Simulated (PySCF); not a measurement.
Isomers of C5H7N, one conformer each; single-point electronic energies without zero-point terms and without any empirical dispersion term.

Computed with PySCF at PBE0/def2-SVPD, non-relativistic, each on one gas-phase PBE0-D3(BJ)/def2-SVP geometry that isn't relaxed in the solvent. The solvent is an IEF-PCM continuum (cavity from Bondi-type radii × 1.2). Specific hydrogen bonds and non-electrostatic terms are outside this model.

```
           isomer  relative energy, gas (kcal/mol)  dipole (D)
`C=C[C@@H](C)C#N`                              0.0        4.09
     `NC/C=C/C#C`                             32.2        0.70
```

Problem. How do the relative energies look in acetonitrile (ε = 35.69)?

Solution. 
```tsv
isomer	relative energy, solvent (kcal/mol)	E(solvent) − E(gas) (kcal/mol)	dipole in solvent (D)
`C=C[C@@H](C)C#N`	0.0	-6.9	5.26
`NC/C=C/C#C`	32.4	-6.7	0.90
```

The order is unchanged. Conformers: `[CH2:1]=[CH:2][C@@H:3]([CH3:4])[C:5]#[N:6]` with C1–C2–C3–C4 116°; `[CH:1]#[C:2]/[CH:3]=[CH:4]/[CH2:5][NH2:6]` with C3–C4–C5–N6 117°, C4–C5–N6–H 62° and -54°. `C=C[C@@H](C)C#N` gains most from the continuum, and it has the largest gas-phase dipole. The gains span 0.2 kcal/mol, the gas-phase energies 32.2 kcal/mol.

Run times: 4 timed runs behind this (TDDFT PBE0/def2-SVPD; inputs of 13 atoms) took 16 to 46 s of wall time each, on one thread (processor not recorded).
